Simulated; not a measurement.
Input for the program: U-CCSD(T)/cc-pVTZ on CH2O (SMILES C=O), a point of a bond scan (R = 1.079 Å).

Input:
```yaml
crystal:
  periodic: [false, false, false]
  atoms:
    - {symbol: C, position_ang: [-0.51670530, 0.09829819, 0.00047900]}
    - {symbol: O, position_ang: [0.54325525, -0.10334906, -0.00050362]}
    - {symbol: H, position_ang: [-1.26944100, -0.71409007, 0.00072611]}
    - {symbol: H, position_ang: [-0.91855633, 1.13033542, 0.00130223]}
basis:
  gaussian:
    orbitals: cc-pVTZ
correlation: {method: ccsd_t, electrons: outside_noble_gas}
scf: {omitted_lower_state_checks: [cluster_reference]}
magnetization: {spin_polarized: true, initial_magnetization: 0}
```

Program output:

```
WARN dft: RAYON_NUM_THREADS=2 ignored (pool sized by the plan → 2); use --threads N
Functional definition: HF
these checks for a lower state are left out or cut short: cluster_reference
integrals: 0.12 GiB planned
510 factors; integrals over basis functions are off by at most 1.4e-3 eV
mean field: 0.15 GiB planned
mean field evaluation 1: about -3097.4012 eV, gradient 2.2e1 eV
mean field evaluation 2: about -3097.4021 eV, gradient 2.2e1 eV
mean field evaluation 4: about -3099.0957 eV, gradient 1.5e0 eV
mean field evaluation 8: about -3099.1149 eV, gradient 4.4e-4 eV
mean field -3099.11491321 eV, -113.8903724048 hartree, gradient 1.7e-6 eV, S^2 0.000000; 0 other end points of the search recorded, 0 dependent functions left out
2 core orbitals not correlated
reference -3099.11491321 eV, -113.8903724048 hartree; 6, 6 occupied and 80, 80 virtual orbitals, 510 factors
second order -10.40326063 eV of doubles, -0.00000000 eV of singles
coupled cluster: 0.35 GiB planned
cycle   1  -10.44013468 eV  change   -3.7e-2 eV  update   6.6e-2
cycle   2  -10.69144814 eV  change   -2.5e-1 eV  update   1.9e-2
cycle   3  -10.74982109 eV  change   -5.8e-2 eV  update   9.5e-3
cycle   4  -10.74481224 eV  change    5.0e-3 eV  update   2.0e-3
cycle   5  -10.74457989 eV  change    2.3e-4 eV  update   8.1e-4
cycle   6  -10.74475776 eV  change   -1.8e-4 eV  update   2.1e-4
cycle   7  -10.74470511 eV  change    5.3e-5 eV  update   6.7e-5
cycle   8  -10.74471630 eV  change   -1.1e-5 eV  update   2.1e-5
cycle   9  -10.74471589 eV  change    4.1e-7 eV  update   5.3e-6
perturbative correction -0.38910430 eV, -0.0142993193 hartree
Total energy: -3110.24873340 eV, -114.2995327500 hartree
Checks for a lower state left out: cluster_reference
```

Self-consistency was reached.

Cost: roughly 2.6 core-seconds.
